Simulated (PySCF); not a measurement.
# One shape, several levels: triplet C2H5N

Wanted: a comparison of 6 runs (UHF/STO-3G, UB3LYP/6-31G*, UBHLYP/def2-SVPD, UCAM-B3LYP/def2-SVPD, UM06-2X/def2-SVPD, UPBE0/def2-SVPD) of triplet C2H5N. The job is set up through a Python script.

The results are computed with PySCF 2.14.0.

1 further run of the same task is left out (set aside as unsound or not needed).

### Step 1. Starting point

C2H5N has 8 atoms, charge 0, and is taken as a triplet. SMILES of the parent species: `C1CN1`. The coordinates come from a PBE0-D4/def2-TZVP relaxation. That shape belongs to the parent species and isn't relaxed for this state.

Bond lengths: C1–C2 1.474 Å, C1–N3 1.458 Å, C2–N3 1.458 Å, C1–H4 1.085 Å, C1–H5 1.084 Å, C2–H6 1.084 Å, C2–H7 1.085 Å, N3–H8 1.013 Å. Some angles: C1–C2–N3 59.6°, C2–C1–N3 59.6°, C1–N3–C2 60.7°, C1–C2–H6 119.8°, C1–C2–H7 117.8°, N3–C2–H6 114.9°, N3–C2–H7 118.8°, C2–C1–H4 117.8°, C2–C1–H5 119.8°, N3–C1–H4 118.8°.

### Step 2. The energy at UHF/STO-3G (run 1)

Contents of input.xyz:

```xyz
8
C2H5N
C     -0.441950     0.372860    -0.526630
C      0.701820     0.041300     0.342680
N     -0.646410    -0.379240     0.705850
H     -0.523890    -0.146250    -1.476300
H     -0.850360     1.377350    -0.521460
H      1.130680     0.803020     0.984310
H      1.406100    -0.705720    -0.009460
H     -0.775990    -1.363310     0.501020
```

Contents of input.py:

```python
from pyscf import gto

mol = gto.M(
    atom='input.xyz',
    max_memory=1860,
    spin=2,
    basis='sto-3g',
    verbose=3,
)

mf = mol.UHF()
mf.conv_tol = 1e-10
mf.kernel()
if not mf.converged:
    mf = mf.newton().run(mf.mo_coeff, mf.mo_occ)

e_final = mf.e_tot
print('E = %.10f Eh' % e_final)
```

The run is started by

```sh
$ OMP_NUM_THREADS=1 python input.py
```

Output:

```text
WARN: HOMO 0.35747853099146 >= LUMO -0.212366081960378

converged SCF energy = -131.065031943601  <S^2> = 2.0358358  2S+1 = 3.0237961
E = -131.0650319436 Eh
```

Wall time 0.78 s (1 thread of Arm Neoverse V1, shared host); peak memory 0.12 GiB.

### Step 3. A single-point energy at UB3LYP/6-31G(d) (spherical functions) (run 2)

Contents of job.py:

```python
from pyscf import gto, dft

system = gto.M(
    atom='''
C   -0.441950   0.372860  -0.526630
C    0.701820   0.041300   0.342680
N   -0.646410  -0.379240   0.705850
H   -0.523890  -0.146250  -1.476300
H   -0.850360   1.377350  -0.521460
H    1.130680   0.803020   0.984310
H    1.406100  -0.705720  -0.009460
H   -0.775990  -1.363310   0.501020
''',
    charge=0,
    max_memory=1860,
    basis='6-31g*',
    spin=2,
    verbose=3,
)

mf = dft.UKS(system, xc='b3lyp')
mf.conv_tol = 1e-10
mf.grids.level = 5
mf.kernel()
if not mf.converged:
    mf = mf.newton().run(mf.mo_coeff, mf.mo_occ)

energy = mf.e_tot
print(f'total energy: {energy:.8f} hartree')
```

The run is started by

```sh
$ OMP_NUM_THREADS=1 python job.py
```

Output:

```text
WARN: HOMO 0.0411456714226626 >= LUMO -0.303297603225078

WARN: HOMO 0.0101038552360762 >= LUMO -0.232250406227569

WARN: HOMO 0.0140422079437581 >= LUMO -0.210564649330836

WARN: HOMO 0.00813922124722133 >= LUMO -0.214333456644355

WARN: HOMO 0.00982729392653026 >= LUMO -0.210432003822502

WARN: HOMO 0.00923480995352355 >= LUMO -0.210717671960306

WARN: HOMO 0.0093628580071683 >= LUMO -0.209939993577135

WARN: HOMO 0.00934992815355473 >= LUMO -0.209992846129543

WARN: HOMO 0.00930843515838475 >= LUMO -0.209968298927011

WARN: HOMO 0.0093169085255389 >= LUMO -0.20996717128794

WARN: HOMO 0.00931351504894185 >= LUMO -0.209966261403676

WARN: HOMO 0.00931369143376681 >= LUMO -0.209965839194823

WARN: HOMO 0.00931360817611271 >= LUMO -0.209965693109914

converged SCF energy = -133.644647696988  <S^2> = 2.0029614  2S+1 = 3.0019736
total energy: -133.64464770 hartree
```

It took 16 s on 1 thread of Arm Neoverse V1, shared host; peak memory 0.31 GiB.

Run 3 isn't shown in full; the table further down has it.

### Step 4. The energy at UCAM-B3LYP/def2-SVPD (run 4)

Contents of job.py:

```python
from pyscf import gto, dft

mol = gto.Mole()
mol.atom = '''
C     -0.441950     0.372860    -0.526630
C      0.701820     0.041300     0.342680
N     -0.646410    -0.379240     0.705850
H     -0.523890    -0.146250    -1.476300
H     -0.850360     1.377350    -0.521460
H      1.130680     0.803020     0.984310
H      1.406100    -0.705720    -0.009460
H     -0.775990    -1.363310     0.501020
'''
mol.verbose = 3
mol.spin = 2
mol.max_memory = 1860
mol.basis = 'def2-svpd'
mol.charge = 0
mol.build()

mf = dft.UKS(mol, xc='cam-b3lyp')
mf.conv_tol = 1e-10
mf.grids.level = 5
mf.kernel()
if not mf.converged:
    mf = mf.newton().run(mf.mo_coeff, mf.mo_occ)

energy = mf.e_tot
print('E(%s) = %.9f' % ('CAM-B3LYP', energy))
```

The run is started by

```sh
$ OMP_NUM_THREADS=1 python job.py
```

Output:

```text
WARN: HOMO 0.0308225996291016 >= LUMO -0.300729304347187

WARN: HOMO -0.0940725687053705 >= LUMO -0.270930876997299

WARN: HOMO -0.0824135580706766 >= LUMO -0.205833262171334

WARN: HOMO -0.0809615664180079 >= LUMO -0.200790633519631

WARN: HOMO -0.0820213397677869 >= LUMO -0.197613046441075

WARN: HOMO -0.0823405559864221 >= LUMO -0.193996597467582

WARN: HOMO -0.0822948234681884 >= LUMO -0.191626015023142

WARN: HOMO -0.0820799252055782 >= LUMO -0.190391553678668

WARN: HOMO -0.0819499902307927 >= LUMO -0.189750658040724

WARN: HOMO -0.0819234039416794 >= LUMO -0.189673040162816

WARN: HOMO -0.0819323585945604 >= LUMO -0.189647488662042

WARN: HOMO -0.0819249429826647 >= LUMO -0.189624968009849

WARN: HOMO -0.0819316717614202 >= LUMO -0.189631029230585

WARN: HOMO -0.081927709514348 >= LUMO -0.189620179314871

WARN: HOMO -0.0819262743520826 >= LUMO -0.189619277251764

WARN: HOMO -0.0819262028734142 >= LUMO -0.189618471427598

WARN: HOMO -0.0819259135635342 >= LUMO -0.18961780116713

WARN: HOMO -0.0819258348614609 >= LUMO -0.189617747899035

converged SCF energy = -133.511490891859  <S^2> = 2.0038773  2S+1 = 3.0025837
E(CAM-B3LYP) = -133.511490892
```

Wall time 61 s (1 thread of Arm Neoverse V1, shared host); peak memory 0.52 GiB.

Run 5 isn't shown in full; the table further down has it.

### Step 5. The energy at UPBE0/def2-SVPD (run 6)

Contents of geometry.xyz:

```xyz
8
C2H5N
C     -0.441950     0.372860    -0.526630
C      0.701820     0.041300     0.342680
N     -0.646410    -0.379240     0.705850
H     -0.523890    -0.146250    -1.476300
H     -0.850360     1.377350    -0.521460
H      1.130680     0.803020     0.984310
H      1.406100    -0.705720    -0.009460
H     -0.775990    -1.363310     0.501020
```

Contents of calc.py:

```python
from pyscf import gto, dft

molecule = gto.M(
    atom='geometry.xyz',
    spin=2,
    basis='def2-svpd',
    verbose=4,
    max_memory=1860,
)

myscf = dft.UKS(molecule)
myscf.xc = 'pbe0'
myscf.grids.level = 5
myscf.conv_tol = 1e-10
myscf.kernel()
if not myscf.converged:
    myscf = myscf.newton().run(myscf.mo_coeff, myscf.mo_occ)

etot = myscf.e_tot
print('E(%s) = %.9f' % ('PBE0', etot))
```

The run is started by

```sh
$ OMP_NUM_THREADS=1 python calc.py
```

Output:

```text
PySCF version 2.14.0

[... 68 lines left out ...]
[... the frontier-level lines of each cycle are left out ...]
[... 17 lines left out ...]
[... 17 lines left out ...]
[... 17 lines left out ...]
[... 1 line left out ...]
cycle= 12 E= -133.433847201482  delta_E= -1.89e-10  |g|= 6.02e-06  |ddm|= 0.000212


cycle= 13 E= -133.433847201518  delta_E= -3.67e-11  |g|= 2.97e-06  |ddm|= 9.14e-05


Extra cycle  E= -133.433847201525  delta_E= -6.54e-12  |g|= 3.34e-06  |ddm|= 9.04e-05
converged SCF energy = -133.433847201525  <S^2> = 2.0039185  2S+1 = 3.0026112
E(PBE0) = -133.433847202
```

Run time: 39 s. Hardware: 1 thread of Arm Neoverse V1, shared host; peak memory 0.52 GiB.

### Step 6. Overview of the runs

```csv
run,level,integration grid,energy (Eh),dipole moment (D),HOMO energy (eV),⟨S²⟩,wall time
1,UHF/STO-3G,–,-131.065032,1.52,0.67,2.036,0.78 s
2,UB3LYP/6-31G* (spherical functions),5,-133.644648,3.13,0.25,2.003,16 s
3,UBHLYP/def2-SVPD,5,-133.497799,3.58,-1.80,2.005,47 s
4,UCAM-B3LYP/def2-SVPD,5,-133.511491,3.73,-2.23,2.004,61 s
5,UM06-2X/def2-SVPD,5,-133.510630,3.74,-1.84,2.005,2.3 min
6,UPBE0/def2-SVPD,5,-133.433847,3.52,-1.46,2.004,39 s
```

### Step 7. Outcome

| quantity | value |
| --- | --- |
| run 6: total energy | -133.43385 Eh |
| run 6: dipole moment | 3.52 D |
| run 6: HOMO energy (highest over α and β) | -1.46 eV |
| run 6: ⟨S²⟩ | 2.004 |

In words: The dipole moment (its size) runs from 1.52 D (UHF/STO-3G) to 3.74 D (UM06-2X/def2-SVPD). The two ends differ in method and basis. The two dipoles point in opposite directions. Totals of different functionals can't be ranked against each other. In run 1 the basis is minimal, so the values are rough. All runs together took 5 min, the longest 2.3 min.
